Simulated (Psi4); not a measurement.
**wB97X-V/6-31G(d) (spherical functions) run of C2H6O2 (ethylene glycol)**

Aim: the vertical singlet–triplet gap of C2H6O2 (ethylene glycol) at wB97X-V/6-31G* (spherical functions), from 2 runs. 

The results are computed with Psi4 1.11.

## (1) The molecule

C2H6O2: 10 atoms, total charge 0, spin state singlet. SMILES: `OCCO`. The shape is that of a PBE0-D4/def2-TZVP optimisation. This is a higher conformer, about 11 kJ/mol above the lowest found by a separate search.

Bond lengths: O1–C2 1.411 Å, C2–C3 1.514 Å, C3–O4 1.410 Å, O1–H5 0.959 Å, C2–H6 1.098 Å, C2–H7 1.101 Å, C3–H8 1.098 Å, C3–H9 1.092 Å, O4–H10 0.960 Å. Some angles: O1–C2–C3 107.6°, C2–C3–O4 111.8°, O1–C2–H6 112.0°, O1–C2–H7 111.2°, C3–C2–H6 109.0°, C3–C2–H7 109.3°, C2–O1–H5 108.9°, C2–C3–H8 109.3°, C2–C3–H9 109.4°, O4–C3–H8 112.0°.

## (2) A single-point energy at wB97X-V/6-31G(d) (spherical functions)

File c2h6o2.py:

```python
import psi4

psi4.set_memory(1600000000)
psi4.set_num_threads(1)
psi4.core.set_output_file('psi4.out', False)

mol = psi4.geometry("""
0 1
O     -3.27300565     0.10355699    -0.44049516
C     -0.71960771     0.86322689    -0.53176893
C      0.80370052    -1.03670375     0.97037436
O      3.39659374    -0.42443249     0.99853128
H     -4.28722166     1.35739028    -1.26725034
H     -0.44030619     2.74917357     0.28572659
H     -0.01851932     0.91198183    -2.49103698
H      0.46109317    -2.93965796     0.21958618
H      0.17215405    -1.02215286     2.93455570
H      4.06234425    -0.65913647    -0.67312045
units au
symmetry c1
no_reorient
no_com
""")

options = {'basis': '6-31G*', 'puream': True, 'e_convergence': 1e-09, 'd_convergence': 1e-08, 'scf_type': 'pk', 'dft_radial_points': 99, 'dft_spherical_points': 590}
psi4.set_options(options)

e, wfn = psi4.energy('wb97x-v', return_wfn=True)
print('E =', round(e, 9))
```

Started as:

```sh
$ python c2h6o2.py
```

psi4.out:

```text
[...]
  Running in c1 symmetry.
[...]
  Nuclear repulsion =  130.713669457143794
[...]
  Multiplicity = 1
[...]
  Nalpha       = 17
  Nbeta        = 17
[...]
    Number of basis functions: 68
[...]
   @RKS iter   1:  -229.99873789097404   -5.31365e-01   8.86987e-03 DIIS/ADIIS
[...]
   @RKS iter  11:  -230.15644333730424   -1.00613e-11   9.44618e-09 DIIS
[...]
    Orbital Energies [Eh]
    ---------------------
    Doubly Occupied:
       1A    -19.224400     2A    -19.222202     3A    -10.317782
       4A    -10.313139     5A     -1.157033     6A     -1.144411
       7A     -0.863568     8A     -0.739758     9A     -0.642020
      10A     -0.609874    11A     -0.567953    12A     -0.537583
      13A     -0.502937    14A     -0.451420    15A     -0.426988
      16A     -0.375100    17A     -0.371888
[...]
  @RKS Final Energy:  -230.15644333730424
   => Energetics <=
    Nuclear Repulsion Energy =            130.7136694571437943
    One-Electron Energy =                -572.8001180927259384
    Two-Electron Energy =                 232.8707158242382320
    DFT Exchange-Correlation Energy =     -21.0762635296828549
    Empirical Dispersion Energy =           0.0000000000000000
    VV10 Nonlocal Energy =                  0.1355530037225113
    Total Energy =                       -230.1564433373042391
[...]
 Multipole Moments:
 ------------------------------------------------------------------------------------
     Multipole            Electronic (a.u.)      Nuclear  (a.u.)        Total (a.u.)
 ------------------------------------------------------------------------------------
 L = 1.  Multiply by 2.5417464519 to convert [e a0] to [Debye]
 Dipole X            :         -1.6027899            1.4428059           -0.1599841
 Dipole Y            :          3.5753301           -3.2102668            0.3650633
 Dipole Z            :         -6.9207498            6.1043822           -0.8163676
 Magnitude           :                                                    0.9084724
[...]
```

The script printed:

```text
E = -230.156443337
```

Wall time 2.1 min (1 thread of Intel Xeon 6975P-C (Granite Rapids), shared host); peak memory 1.3 GiB.

## (3) The triplet, same level

File calc.inp:

```
memory 1600 mb

molecule molecule1 {
  0 3
  O
  C 1 R2
  C 2 R3 1 A3
  O 3 R4 2 A4 1 D4
  H 1 R5 2 A5 3 D5
  H 2 R6 1 A6 5 D6
  H 2 R7 6 A7 1 D7
  H 3 R8 4 A8 2 D8
  H 3 R9 8 A9 4 D9
  H 4 R10 3 A10 9 D10

  R2 = 1.41056
  R3 = 1.514098
  A3 = 107.62417
  R4 = 1.409914
  A4 = 111.78173
  D4 = -179.70203
  R5 = 0.959002
  A5 = 108.86231
  D5 = 175.41062
  R6 = 1.097721
  A6 = 111.99871
  D6 = 55.65729
  R7 = 1.101481
  A7 = 107.71618
  D7 = 122.57575
  R8 = 1.097618
  A8 = 112.04905
  D8 = 123.14057
  R9 = 1.091834
  A9 = 107.48727
  D9 = -116.83034
  R10 = 0.960239
  A10 = 108.5172
  D10 = 171.81446
  units angstrom
  symmetry c1
  no_reorient
  no_com
}

set {
  basis                6-31G*
  reference            uks
  puream               true
  e_convergence        1e-09
  d_convergence        1e-08
  scf_type             pk
  dft_radial_points    99
  dft_spherical_points 590
  maxiter              100
}

energy('wb97x-v')
```

Started as:

```sh
$ psi4 -i calc.inp -o calc.out -n 1
```

calc.out:

```text
[...]
  Running in c1 symmetry.
[...]
  Nuclear repulsion =  130.713649854671758
[...]
  Multiplicity = 3
[...]
  Nalpha       = 18
  Nbeta        = 16
[...]
    Number of basis functions: 68
[...]
   @UKS iter   1:  -229.63804226854907   -1.70671e-01   9.12127e-03 DIIS/ADIIS
[...]
   @UKS iter  24:  -229.86685807931320   -4.49063e-12   5.76308e-09 DIIS
[...]
   @S^2 Observed:                2.003592455E+00
[...]
    Orbital Energies [Eh]
    ---------------------
    Alpha Occupied:
       1A    -19.373203     2A    -19.235974     3A    -10.356700
       4A    -10.336805     5A     -1.280095     6A     -1.165872
       7A     -0.910911     8A     -0.778121     9A     -0.717759
      10A     -0.670870    11A     -0.628661    12A     -0.605511
      13A     -0.555754    14A     -0.524504    15A     -0.498493
      16A     -0.447799    17A     -0.392306    18A     -0.098396
    Alpha Virtual:
      19A      0.148569    20A      0.206286    21A      0.213424
      22A      0.233321    23A      0.251961    24A      0.275852
      25A      0.322033    26A      0.333511    27A      0.601022
[...]
  @UKS Final Energy:  -229.86685807931320
   => Energetics <=
    Nuclear Repulsion Energy =            130.7136498546717576
    One-Electron Energy =                -570.9467132700498269
    Two-Electron Energy =                 231.2340747010809991
    DFT Exchange-Correlation Energy =     -21.0028912973027069
    Empirical Dispersion Energy =           0.0000000000000000
    VV10 Nonlocal Energy =                  0.1350219322865894
    Total Energy =                       -229.8668580793132037
[...]
 Multipole Moments:
 ------------------------------------------------------------------------------------
     Multipole            Electronic (a.u.)      Nuclear  (a.u.)        Total (a.u.)
 ------------------------------------------------------------------------------------
 L = 1.  Multiply by 2.5417464519 to convert [e a0] to [Debye]
 Dipole X            :         -0.0610260            0.6209002            0.5598741
 Dipole Y            :         -1.3830118            1.0862101           -0.2968017
 Dipole Z            :          0.5787192            0.0290034            0.6077226
 Magnitude           :                                                    0.8779960
[...]
```

It took 4.4 min on 1 thread of Intel Xeon 6975P-C (Granite Rapids), shared host; peak memory 1.3 GiB.

## (4) What came out

At wB97X-V/6-31G* (spherical functions):

| quantity | value |
| --- | --- |
| singlet: total energy | -230.15644 Eh |
| singlet: dipole moment | 2.31 D |
| singlet: HOMO energy | -10.12 eV |
| singlet: LUMO energy | 4.45 eV |
| singlet: HOMO–LUMO gap | 14.57 eV |
| triplet: total energy | -229.86686 Eh |
| triplet: dipole moment | 2.23 D |
| triplet: HOMO energy (highest over α and β) | -2.68 eV |
| triplet: ⟨S²⟩ | 2.004 |
| vertical energy of the triplet above the singlet | 7.880 eV |

**Reading.** At this shape the triplet lies 7.88 eV (760 kJ/mol) above the singlet.
